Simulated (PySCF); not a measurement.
# SiH3S (SMILES [SiH2]S): levels of theory compared

We compute a comparison of 6 runs (U-r2SCAN/STO-3G, UPBE0/STO-3G, USVWN5/STO-3G, UMP2/STO-3G, UCISD/STO-3G, FCI/STO-3G) of SiH3S. The job is set up through a Python script.

The results are computed with PySCF 2.14.0.

6 further runs of the same task are left out: 6 set aside as unsound or not needed.

### Step 1. Starting point

SiH3S has 5 atoms, charge 0, and is taken as a doublet. As SMILES, `[SiH2]S`. The Si1–H4 distance was set to 1.785 Å, away from the relaxed value.

Bond lengths: Si1–S2 2.132 Å, Si1–H3 1.492 Å, S2–H5 1.344 Å. Angles: Si1–S2–H5 94.7°, S2–Si1–H3 111.4°. A long bond or contact: Si1–H4 1.785 Å.

### Step 2. The energy at U-r2SCAN/STO-3G (run 1)

Input file geometry.xyz:

```xyz
5

Si     0.172466    -0.664164    -0.185196
S      0.541866     1.435836    -0.170396
H      0.174266    -1.226964     1.197104
H     -1.440300    -0.843200    -0.929900
H      1.676566     1.344136     0.543404
```

Input file input.py:

```python
from pyscf import gto, dft

mol = gto.Mole()
mol.atom = 'geometry.xyz'
mol.spin = 1
mol.verbose = 4
mol.max_memory = 1860
mol.basis = 'sto-3g'
mol.build()

mf = dft.UKS(mol)
mf.xc = 'r2scan'
mf.conv_tol = 1e-10
mf.grids.level = 5
mf.kernel()
if not mf.converged:
    mf = mf.newton().run(mf.mo_coeff, mf.mo_occ)

e_tot = mf.e_tot
print('E = %.10f Eh' % e_tot)
```

Run with:

```
$ OMP_NUM_THREADS=1 python input.py
```

The program printed:

```text
PySCF version 2.14.0

[INPUT] num. atoms = 5
[INPUT] num. electrons = 33
[INPUT] charge = 0
[INPUT] spin (= nelec alpha-beta = 2S) = 1
[INPUT] symmetry False subgroup None
[INPUT] Mole.unit = angstrom
[INPUT] Symbol           X                Y                Z      unit          X                Y                Z       unit  Magmom
[INPUT]  1 Si     0.172466000000  -0.664164000000  -0.185196000000 AA    0.325913505799  -1.255088061796  -0.349969719365 Bohr   0.0
[INPUT]  2 S      0.541866000000   1.435836000000  -0.170396000000 AA    1.023978336214   2.713336799791  -0.322001772721 Bohr   0.0
[INPUT]  3 H      0.174266000000  -1.226964000000   1.197104000000 AA    0.329315012823  -2.318625924701   2.262198702621 Bohr   0.0
[INPUT]  4 H     -1.440300000000  -0.843200000000  -0.929900000000 AA   -2.721772537211  -1.593417068233  -1.757256323233 Bohr   0.0
[INPUT]  5 H      1.676566000000   1.344136000000   0.543404000000 AA    3.168250569758   2.540048914168   1.026884734993 Bohr   0.0

[... 44 lines left out ...]
WARN: HOMO -0.132448974612901 >= LUMO -0.132448974612902
[... 46 lines left out ...]
converged SCF energy = -681.588660529307  <S^2> = 0.75133837  2S+1 = 2.0013379
E = -681.5886605293 Eh
```

Run time: 6.9 s. Hardware: 1 thread of Arm Neoverse V2, shared host; peak memory 0.23 GiB.

### Step 3. The energy at UPBE0/STO-3G (run 2)

Input file calc.py:

```python
from pyscf import gto, dft

system = gto.M(
    atom=[
    ('Si', (0.172466, -0.664164, -0.185196)),
    ('S', (0.541866, 1.435836, -0.170396)),
    ('H', (0.174266, -1.226964, 1.197104)),
    ('H', (-1.440300, -0.843200, -0.929900)),
    ('H', (1.676566, 1.344136, 0.543404)),
],
    max_memory=1860,
    verbose=4,
    charge=0,
    spin=1,
    basis='sto-3g',
)

mf = dft.UKS(system)
mf.xc = 'pbe0'
mf.grids.level = 5
mf.conv_tol = 1e-10
mf.kernel()
if not mf.converged:
    mf = mf.newton().run(mf.mo_coeff, mf.mo_occ)

energy = mf.e_tot
print('E = %.10f Eh' % energy)
```

Run with:

```
$ OMP_NUM_THREADS=1 python calc.py
```

The program printed:

```text
PySCF version 2.14.0

[INPUT] num. atoms = 5
[INPUT] num. electrons = 33
[INPUT] charge = 0
[INPUT] spin (= nelec alpha-beta = 2S) = 1
[INPUT] symmetry False subgroup None
[INPUT] Mole.unit = angstrom
[INPUT] Symbol           X                Y                Z      unit          X                Y                Z       unit  Magmom
[INPUT]  1 Si     0.172466000000  -0.664164000000  -0.185196000000 AA    0.325913505799  -1.255088061796  -0.349969719365 Bohr   0.0
[INPUT]  2 S      0.541866000000   1.435836000000  -0.170396000000 AA    1.023978336214   2.713336799791  -0.322001772721 Bohr   0.0
[INPUT]  3 H      0.174266000000  -1.226964000000   1.197104000000 AA    0.329315012823  -2.318625924701   2.262198702621 Bohr   0.0
[INPUT]  4 H     -1.440300000000  -0.843200000000  -0.929900000000 AA   -2.721772537211  -1.593417068233  -1.757256323233 Bohr   0.0
[INPUT]  5 H      1.676566000000   1.344136000000   0.543404000000 AA    3.168250569758   2.540048914168   1.026884734993 Bohr   0.0

[... 85 lines left out ...]
converged SCF energy = -681.375755874583  <S^2> = 0.75131034  2S+1 = 2.0013099
E = -681.3757558746 Eh
```

It took 4.5 s on 1 thread of Arm Neoverse V2, shared host; peak memory 0.21 GiB.

Run 3 isn't shown in full; the table further down has it.

### Step 4. The energy at UMP2/STO-3G (run 4)

Input file input.py:

```python
from pyscf import gto, mp

mol = gto.M(
    atom='''
Si     0.325914    -1.255088    -0.349970
S      1.023978     2.713337    -0.322002
H      0.329315    -2.318626     2.262199
H     -2.721773    -1.593417    -1.757256
H      3.168251     2.540049     1.026885
''',
    basis='sto-3g',
    verbose=3,
    max_memory=1860,
    spin=1,
    unit='bohr',
)

mf = mol.UHF()
mf.conv_tol = 1e-10
mf.kernel()
if not mf.converged:
    mf = mf.newton().run(mf.mo_coeff, mf.mo_occ)

pt = mp.MP2(mf, frozen=10).run()
e_final = pt.e_tot
print('E = %.10f Eh' % e_final)
```

Run with:

```
$ OMP_NUM_THREADS=1 python input.py
```

The program printed:

```text
converged SCF energy = -680.435650802996  <S^2> = 0.75234161  2S+1 = 2.0023402
E(UMP2) = -680.49668325336  E_corr = -0.0610324503635024
E(SCS-UMP2) = -680.505834288017  E_corr = -0.0701834850207172
E = -680.4966832534 Eh
```

Wall time 0.64 s (1 thread of Arm Neoverse V2, shared host); peak memory 0.12 GiB.

Run 5 isn't shown in full; the table further down has it.

### Step 5. A single-point energy at FCI/STO-3G (run 6)

Input file run.py:

```python
from pyscf import gto, mcscf

mol = gto.Mole()
mol.atom = [
    ('Si', (0.172466, -0.664164, -0.185196)),
    ('S', (0.541866, 1.435836, -0.170396)),
    ('H', (0.174266, -1.226964, 1.197104)),
    ('H', (-1.440300, -0.843200, -0.929900)),
    ('H', (1.676566, 1.344136, 0.543404)),
]
mol.max_memory = 1860
mol.verbose = 3
mol.basis = 'sto-3g'
mol.spin = 1
mol.build()

mf = mol.ROHF()
mf.conv_tol = 1e-10
mf.kernel()
if not mf.converged:
    mf = mf.newton().run(mf.mo_coeff, mf.mo_occ)

cas = mcscf.CASCI(mf, mf.mo_coeff.shape[-1] - 10, (mol.nelec[0] - 10, mol.nelec[1] - 10))  # full CI above the frozen core
cas.fix_spin_(ss=0.75)
cas.kernel()
e_tot = cas.e_tot
print('E(%s) = %.9f' % ('FCI', e_tot))
```

Run with:

```
$ OMP_NUM_THREADS=1 python run.py
```

The program printed:

```text
converged SCF energy = -680.435266118846
CASCI E = -680.528574275269  E(CI) = -29.4273794622711  S^2 = 0.7500000
E(FCI) = -680.528574275
```

Wall time 3 s (1 thread of Arm Neoverse V2, shared host); peak memory 0.15 GiB.

### Step 6. Overview of the runs

```tsv
run	level	integration grid	frozen core orbitals	energy (Eh)	dipole moment (D) of the reference	HOMO energy (eV)	LUMO energy (eV)	wall time
1	U-r2SCAN/STO-3G	5	–	-681.588661	1.28	-1.63	0.38	6.9 s
2	UPBE0/STO-3G	5	–	-681.375756	1.28	-2.63	1.06	4.5 s
3	USVWN5/STO-3G	5	–	-679.002345	1.21	-1.02	0.06	2.5 s
4	UMP2/STO-3G	–	10	-680.496683	1.69	-5.83	5.52	0.64 s
5	UCISD/STO-3G	–	10	-680.522419	1.69	-5.83	5.52	0.68 s
6	FCI/STO-3G	–	10	-680.528574	1.70	–	–	3 s
```

### Step 7. Outcome

```
                                           quantity          value
                                run 6: total energy  -680.52857 Eh
        run 6: dipole moment (Hartree–Fock density)         1.70 D
run 6: correlation energy (10 core orbitals frozen)      -93.3 mEh
```

Against full CI in this basis: UMP2 +31.9 mEh; UCISD +6.2 mEh. Over runs 1, 2, 3 the dipole moment (its size) runs from 1.21 D (USVWN5/STO-3G) to 1.28 D (UPBE0/STO-3G). Totals of different functionals can't be ranked against each other. In runs 1, 2, 3, 4, 5, 6 the basis is minimal, so the values are rough. All runs together took 18 s, the longest 6.9 s.
